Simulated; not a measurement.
## Nudged elastic band run: C2H4FNO

The input (input.yaml):

```yaml
crystal:
  periodic: [false, false, false]
  atoms:
    - { symbol: O, position_ang: [-1.0891, -0.427018, 1.621444] }
    - { symbol: C, position_ang: [-0.314574, 0.452324, 1.267309] }
    - { symbol: "N", position_ang: [0.302624, 0.469032, 0.051292] }
    - { symbol: C, position_ang: [0.07411, -0.585546, -0.919482] }
    - { symbol: F, position_ang: [0.826906, -0.300584, -2.031669] }
    - { symbol: H, position_ang: [-0.03134, 1.337467, 1.906216] }
    - { symbol: H, position_ang: [0.947811, 1.216441, -0.21463] }
    - { symbol: H, position_ang: [-1.004333, -0.63499, -1.196001] }
    - { symbol: H, position_ang: [0.376497, -1.573427, -0.501579] }
basis:
  gaussian: { orbitals: def2-SVP }
hamiltonian:
  xc: pbe
  dispersion: d4
neb:
  order_check: false
  images: 7
  f_tol: 0.05
  max_iterations: 60
  initial_path: idpp
  optimiser: fire
  climbing: true
  final_atoms:
    - { symbol: O, position_ang: [-1.59073972, 0.1509502, 1.22486628] }
    - { symbol: C, position_ang: [-0.46264333, 0.60115527, 1.14350793] }
    - { symbol: "N", position_ang: [0.47477023, 0.22957066, 0.19818871] }
    - { symbol: C, position_ang: [0.16435668, -0.64138188, -0.8891343] }
    - { symbol: F, position_ang: [-0.10722675, 0.06063043, -2.05639536] }
    - { symbol: H, position_ang: [-0.0450548, 1.36471967, 1.86063983] }
    - { symbol: H, position_ang: [1.36895863, 0.72535047, 0.19321564] }
    - { symbol: H, position_ang: [-0.73618252, -1.21993938, -0.59800127] }
    - { symbol: H, position_ang: [1.02236258, -1.31735644, -1.09398746] }
```

Command:

```bash
$ dft run input.yaml --threads 1 --pin off --max-ram 2048MiB --backend cpu --events-out ev --progress --plain --runs-dir out
```

Output, in part (warnings, iteration lines, the closing report on the highest movable image, with atoms numbered from 0):

```
NEB end point (image 0): max|allowed force component| = 7.923e-3 eV/Å (the criterion of neb.relax_end_points is 1.000e-2)
NEB end point (image 8): max|allowed force component| = 7.604e-3 eV/Å (the criterion of neb.relax_end_points is 1.000e-2)
NEB iter   1: max|band force component| = 8.552e-1 eV/Å  barrier→ = 0.0160 eV  barrier← = 0.2136 eV  Δτ_max = 0.0169 Å  (260 SCF iters)
NEB iter   2: max|band force component| = 4.778e-1 eV/Å  barrier→ = 0.0007 eV  barrier← = 0.1983 eV  CI = image 1  Δτ_max = 0.0190 Å  (219 SCF iters)
NEB iter   3: max|band force component| = 5.845e-1 eV/Å  barrier→ = -0.0022 eV  barrier← = 0.1954 eV  CI = image 1  Δτ_max = 0.0111 Å  (218 SCF iters)
NEB iter   4: max|band force component| = 2.791e-1 eV/Å  barrier→ = -0.0048 eV  barrier← = 0.1927 eV  CI = image 1  Δτ_max = 0.0013 Å  (219 SCF iters)
NEB iter   5: max|band force component| = 2.338e-1 eV/Å  barrier→ = -0.0052 eV  barrier← = 0.1923 eV  CI = image 1  Δτ_max = 0.0022 Å  (218 SCF iters)
NEB iter   6: max|band force component| = 2.236e-1 eV/Å  barrier→ = -0.0056 eV  barrier← = 0.1920 eV  CI = image 1  Δτ_max = 0.0033 Å  (226 SCF iters)
NEB iter   7: max|band force component| = 2.563e-1 eV/Å  barrier→ = -0.0057 eV  barrier← = 0.1918 eV  CI = image 1  Δτ_max = 0.0010 Å  (223 SCF iters)
NEB iter   8: max|band force component| = 1.995e-1 eV/Å  barrier→ = -0.0059 eV  barrier← = 0.1917 eV  CI = image 1  Δτ_max = 0.0019 Å  (171 SCF iters)
NEB iter   9: max|band force component| = 1.861e-1 eV/Å  barrier→ = -0.0061 eV  barrier← = 0.1915 eV  CI = image 1  Δτ_max = 0.0028 Å  (218 SCF iters)
NEB iter  10: max|band force component| = 1.672e-1 eV/Å  barrier→ = -0.0062 eV  barrier← = 0.1914 eV  CI = image 1  Δτ_max = 0.0036 Å  (219 SCF iters)
NEB iter  11: max|band force component| = 1.454e-1 eV/Å  barrier→ = -0.0063 eV  barrier← = 0.1913 eV  CI = image 1  Δτ_max = 0.0042 Å  (218 SCF iters)
NEB iter  12: max|band force component| = 1.215e-1 eV/Å  barrier→ = -0.0065 eV  barrier← = 0.1911 eV  CI = image 1  Δτ_max = 0.0047 Å  (228 SCF iters)
NEB iter  13: max|band force component| = 9.584e-2 eV/Å  barrier→ = -0.0067 eV  barrier← = 0.1909 eV  CI = image 1  Δτ_max = 0.0057 Å  (228 SCF iters)
NEB iter  14: max|band force component| = 1.226e-1 eV/Å  barrier→ = -0.0067 eV  barrier← = 0.1909 eV  CI = image 1  Δτ_max = 0.0064 Å  (223 SCF iters)
NEB iter  15: max|band force component| = 8.833e-2 eV/Å  barrier→ = -0.0067 eV  barrier← = 0.1908 eV  CI = image 1  Δτ_max = 0.0068 Å  (224 SCF iters)
NEB iter  16: max|band force component| = 5.405e-2 eV/Å  barrier→ = -0.0067 eV  barrier← = 0.1909 eV  CI = image 1  Δτ_max = 0.0001 Å  (224 SCF iters)
NEB iter  17: max|band force component| = 5.336e-2 eV/Å  barrier→ = -0.0067 eV  barrier← = 0.1909 eV  CI = image 1  Δτ_max = 0.0002 Å  (133 SCF iters)
NEB iter  18: max|band force component| = 5.207e-2 eV/Å  barrier→ = -0.0067 eV  barrier← = 0.1909 eV  CI = image 1  Δτ_max = 0.0003 Å  (138 SCF iters)
NEB iter  19: max|band force component| = 5.029e-2 eV/Å  barrier→ = -0.0067 eV  barrier← = 0.1909 eV  CI = image 1  Δτ_max = 0.0003 Å  (138 SCF iters)
NEB iter  20: max|band force component| = 4.822e-2 eV/Å  barrier→ = -0.0067 eV  barrier← = 0.1909 eV  CI = image 1  Δτ_max = 0.0000 Å  (345 SCF iters)
Total energy: -8377.68196479 eV, -307.8741336091 hartree
Atom 0 at    -1.211082    -0.327619     1.566255 Å, force    -0.002244     0.000406    -0.017449 eV/Å
Atom 1 at    -0.366076     0.494710     1.238834 Å, force    -0.003141     0.002678    -0.004455 eV/Å
Atom 2 at     0.322412     0.449748     0.061187 Å, force    -0.007540    -0.002735     0.010184 eV/Å
Atom 3 at     0.101390    -0.609095    -0.904857 Å, force    -0.003359     0.002882     0.003816 eV/Å
Atom 4 at     0.782770    -0.280839    -2.051182 Å, force    -0.026246     0.008787    -0.009064 eV/Å
Atom 5 at    -0.064783     1.374934     1.876016 Å, force    -0.007764     0.015207    -0.002589 eV/Å
Atom 6 at     1.038798     1.143340    -0.164297 Å, force     0.037230    -0.014494     0.018279 eV/Å
Atom 7 at    -0.987857    -0.702248    -1.114992 Å, force    -0.009704    -0.017096     0.008135 eV/Å
Atom 8 at     0.473028    -1.589233    -0.524064 Å, force     0.022768     0.004367    -0.006856 eV/Å
Dipole moment:     0.388291     0.267867    -0.174622 e Å
```

It converged. The highest image is an end point: on this band no image between the ends rises above it.

Final band (atoms are numbered from 1 in the order of the input):

```json
{"image": "0", "path coordinate (Å)": "0.00", "energy (kcal/mol)": "0.0", "dihedral C2–N3–C4–F5 (°)": "-180"}
{"image": "1", "path coordinate (Å)": "0.25", "energy (kcal/mol)": "-0.2", "dihedral C2–N3–C4–F5 (°)": "171"}
{"image": "2", "path coordinate (Å)": "0.52", "energy (kcal/mol)": "-0.6", "dihedral C2–N3–C4–F5 (°)": "162"}
{"image": "3", "path coordinate (Å)": "0.78", "energy (kcal/mol)": "-1.3", "dihedral C2–N3–C4–F5 (°)": "152"}
{"image": "4", "path coordinate (Å)": "1.04", "energy (kcal/mol)": "-2.2", "dihedral C2–N3–C4–F5 (°)": "141"}
{"image": "5", "path coordinate (Å)": "1.30", "energy (kcal/mol)": "-3.1", "dihedral C2–N3–C4–F5 (°)": "131"}
{"image": "6", "path coordinate (Å)": "1.56", "energy (kcal/mol)": "-3.8", "dihedral C2–N3–C4–F5 (°)": "119"}
{"image": "7", "path coordinate (Å)": "1.82", "energy (kcal/mol)": "-4.4", "dihedral C2–N3–C4–F5 (°)": "108"}
{"image": "8", "path coordinate (Å)": "2.09", "energy (kcal/mol)": "-4.6", "dihedral C2–N3–C4–F5 (°)": "98"}
```

Run time: 2.8 min on 1 thread of Intel(R) Xeon(R) 6975P-C (Granite Rapids), with other jobs on the host, peak memory 0.13 GiB.
